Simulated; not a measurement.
# Which is lower?

The two ends of one reaction step of CH5NO2S, closed shell (PBE0-D4/def2-TZVP).

A:

H1  (-1.562, 0.150, -0.220)
O2  (0.112, 0.635, 1.185)
C3  (1.192, 0.246, 0.818)
O4  (2.314, 0.442, 1.527)
S5  (1.554, -0.628, -0.657)
H6  (0.232, -0.622, -1.060)
N7  (-1.622, -0.333, -1.112)
H8  (2.050, 0.925, 2.323)
H9  (-2.255, -1.116, -1.009)
H10  (-2.015, 0.302, -1.795)
(Å)

B:

```xyz
10
angstrom
H -0.6225 0.2073 0.1813
O 0.0353 0.5071 0.9297
C 1.2582 0.1470 0.6594
O 2.1093 0.5231 1.6062
S 1.7889 -0.6770 -0.6671
H -0.6710 -0.7229 -1.5160
N -1.4645 -0.3130 -1.0243
H 1.6044 0.9873 2.2891
H -2.1429 -1.0404 -0.8362
H -1.8951 0.3813 -1.6221
```

Program: an electronic-structure code. Basis: def2-TZVPP. Cores are frozen in the correlated methods. B3LYP uses VWN-RPA correlation.

(1) Which structure is lower at CCSD(T), and by how much? (An estimate is asked for; the value comes from the calculation.)

(2) Do the other methods give the same order? (Judge from chemistry; the calculation decides.)

T1 diagnostic: at most 0.015.

## Answers

(1) By the calculation: A, by 0.042 eV (electronic energy, against the other); a gap this small isn't resolved in one triple-zeta basis. By their contacts, A is a complex of CH₂O₂S ([O][C]([OH])[SH]) + NH₃ and B is a complex of CH₂O₂S ([OH][C]([OH])[S]) + NH₃.

(2) Computed: Not all: SPW92, PBE0-D4, r2SCAN0-D4, PBE-QIDH give the other order.

| method | E(B) − E(A) (eV) |
| --- | --- |
| SPW92 | -0.148 |
| PBE-D4 | 0.026 |
| BLYP-D4 | 0.085 |
| r2SCAN-D4 | 0.012 |
| B97M-V | 0.060 |
| PBE0-D4 | -0.003 |
| B3LYP-D4 | 0.050 |
| r2SCAN0-D4 | -0.016 |
| BHLYP-D4 | 0.034 |
| CAM-B3LYP-D4 | 0.029 |
| wB97X-V | 0.056 |
| wB97M-V | 0.014 |
| B2PLYP | 0.048 |
| PBE-QIDH | -0.008 |
| RPA on PBE | 0.063 |
| HF | 0.120 |
| MP2 | 0.018 |
| CCSD | 0.061 |
| CCSD(T) | 0.042 |

Labels in which every atom is bracketed show which atoms are joined, not bond orders.

For scale, one of the runs: CCSD(T)/def2-TZVPP, 236 basis functions, launched by `dft run in.yaml --threads 4 --pin off --events-out ev --progress --plain --max-ram 9574MiB`. Hardware: 4 CPU threads of an Arm Neoverse V2, shared host. Wall time 110 s; peak host memory 4.6 GiB.
